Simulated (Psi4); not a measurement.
# C2H3O− (SMILES C=C[O-]): HF/aug-cc-pVDZ (sweep point 1)

What is the energy change on altering one bond length of C2H3O− at HF/aug-cc-pVDZ (sweep point 1)? The job is set up through a Python script.

Program for the calculation: Psi4 1.11.

### 1 The structure to begin with

The species is C2H3O− (6 atoms), typed as a singlet with charge -1. SMILES: `C=C[O-]`. Geometry: relaxed at GFN2-xTB.

Bond lengths: C1–C2 1.353 Å, C2–O3 1.263 Å, C1–H4 1.082 Å, C1–H5 1.083 Å, C2–H6 1.141 Å. Angles: C1–C2–O3 130.1°, C1–C2–H6 113.3°, O3–C2–H6 116.6°, C2–C1–H4 121.9°, C2–C1–H5 121.5°, H4–C1–H5 116.6°.

### 2 The energy at HF/aug-cc-pVDZ (sweep point 1)

c2h3o.py

```python
import psi4

psi4.set_memory(1600000000)
psi4.set_num_threads(1)
psi4.set_output_file('psi4.out', False)

molecule = psi4.geometry("""
-1 1
C     -1.00934052     0.10648607    -0.84189189
C      0.94484417    -0.15253869     0.78767564
O      1.98591318    -2.12492144     1.63705084
H     -1.96161131    -1.51074155    -1.65315131
H     -1.70029998     1.95110443    -1.40049493
H      1.74049445     1.73061118     1.47081164
units bohr
symmetry c1
""")

options = {'basis': 'aug-cc-pVDZ', 'puream': True, 'scf_type': 'pk'}
psi4.set_options(options)

result = psi4.energy('scf')
print('E =', round(result, 9))
```

Started as:

```sh
$ python c2h3o.py
```

psi4.out, cut to the lines that bear on the results:

```text
[...]
  Running in c1 symmetry.
[...]
  Nuclear repulsion =   63.615231630597805
[...]
  Multiplicity = 1
[...]
  Nalpha       = 12
  Nbeta        = 12
[...]
    Number of basis functions: 96
[...]
   @RHF iter   1:  -152.14333754063574   -7.93431e-01   6.07516e-03 ADIIS/DIIS
[...]
   @RHF iter   9:  -152.32923802380924   -5.04997e-08   6.36926e-07 DIIS
[...]
    Orbital Energies [Eh]
    ---------------------
    Doubly Occupied:
       1A    -20.277405     2A    -11.081238     3A    -10.982818
       4A     -1.095602     5A     -0.769964     6A     -0.529719
       7A     -0.419401     8A     -0.371460     9A     -0.304027
      10A     -0.288426    11A     -0.166702    12A     -0.081802
[...]
  @RHF Final Energy:  -152.32923802380924
   => Energetics <=
    Nuclear Repulsion Energy =             63.6152316305978047
    One-Electron Energy =                -339.1517857963287383
    Two-Electron Energy =                 123.2073161419217087
    Total Energy =                       -152.3292380238092392
[...]
 Multipole Moments:
 ------------------------------------------------------------------------------------
     Multipole            Electronic (a.u.)      Nuclear  (a.u.)        Total (a.u.)
 ------------------------------------------------------------------------------------
 L = 1.  Multiply by 2.5417464519 to convert [e a0] to [Debye]
 Dipole X            :          1.7767867           -1.9550132           -0.1782264
 Dipole Y            :         -1.6186060            2.1927718            0.5741658
 Dipole Z            :          1.4676537           -1.6106582           -0.1430045
 Magnitude           :                                                    0.6179655
[...]
```

Standard output:

```text
E = -152.329238024
```

Run time: 2.8 s. Hardware: 1 thread of Intel Xeon 6975P-C (Granite Rapids), shared host; peak memory 0.36 GiB.

### 3 The distorted shape, same level

job.py

```python
import psi4

psi4.set_memory(1600000000)
psi4.set_num_threads(1)
psi4.set_output_file('c2h3o.out', False)

geom = psi4.geometry("""
-1 1
C     -1.16844223    -0.27007588    -0.97849452
C      0.78574245    -0.52910064     0.65107301
O      1.82681147    -2.50148338     1.50044821
H     -2.12071302    -1.88730350    -1.78975394
H     -1.85940169     1.57454248    -1.53709756
H      1.74049445     1.73061118     1.47081164
units bohr
symmetry c1
""")

psi4.set_options({
    'basis': 'aug-cc-pVDZ',
    'puream': True,
    'scf_type': 'pk',
})

result = psi4.energy('hf')
print(f'hf energy: {result:.10f} Eh')
```

Started as:

```sh
$ python job.py
```

c2h3o.out, cut to the lines that bear on the results:

```text
[...]
  Running in c1 symmetry.
[...]
  Nuclear repulsion =   62.826596824367002
[...]
  Multiplicity = 1
[...]
  Nalpha       = 12
  Nbeta        = 12
[...]
    Number of basis functions: 96
[...]
   @RHF iter   1:  -152.11523555058267   -8.69214e-01   6.15447e-03 DIIS/ADIIS
[...]
   @RHF iter   9:  -152.30760247682062   -2.16828e-08   3.61153e-07 DIIS
[...]
    Orbital Energies [Eh]
    ---------------------
    Doubly Occupied:
       1A    -20.292284     2A    -11.112368     3A    -10.991645
       4A     -1.106785     5A     -0.773313     6A     -0.509138
       7A     -0.409953     8A     -0.380522     9A     -0.299986
      10A     -0.299301    11A     -0.162640    12A     -0.090474
[...]
  @RHF Final Energy:  -152.30760247682062
   => Energetics <=
    Nuclear Repulsion Energy =             62.8265968243670017
    One-Electron Energy =                -337.4115406666027752
    Two-Electron Energy =                 122.2773413654151398
    Total Energy =                       -152.3076024768206196
[...]
 Multipole Moments:
 ------------------------------------------------------------------------------------
     Multipole            Electronic (a.u.)      Nuclear  (a.u.)        Total (a.u.)
 ------------------------------------------------------------------------------------
 L = 1.  Multiply by 2.5417464519 to convert [e a0] to [Debye]
 Dipole X            :          1.5823753           -1.8816416           -0.2992663
 Dipole Y            :         -2.0669655            2.3664275            0.2994620
 Dipole Z            :          1.3008256           -1.5476624           -0.2468368
 Magnitude           :                                                    0.4900675
[...]
```

On the terminal:

```text
hf energy: -152.3076024768 Eh
```

It took 2.8 s on 1 thread of Intel Xeon 6975P-C (Granite Rapids), shared host; peak memory 0.37 GiB.

### 4 Summary of results

At HF/aug-cc-pVDZ (sweep point 1):

| quantity | value |
| --- | --- |
| first shape: total energy | -152.32924 Eh |
| first shape: HOMO energy | -2.23 eV |
| first shape: LUMO energy | 4.25 eV |
| first shape: HOMO–LUMO gap | 6.47 eV |
| distorted shape: total energy | -152.30760 Eh |
| distorted shape: HOMO energy | -2.46 eV |
| distorted shape: LUMO energy | 4.27 eV |
| distorted shape: HOMO–LUMO gap | 6.74 eV |
| energy change with the C2–H6 bond stretched from 1.141 to 1.369 Å | 0.589 eV |

What this shows: With the C2–H6 bond stretched from 1.141 to 1.369 Å the energy rises by 0.59 eV (13.6 kcal/mol). The first shape isn't relaxed at this level, so the change isn't measured from a minimum.
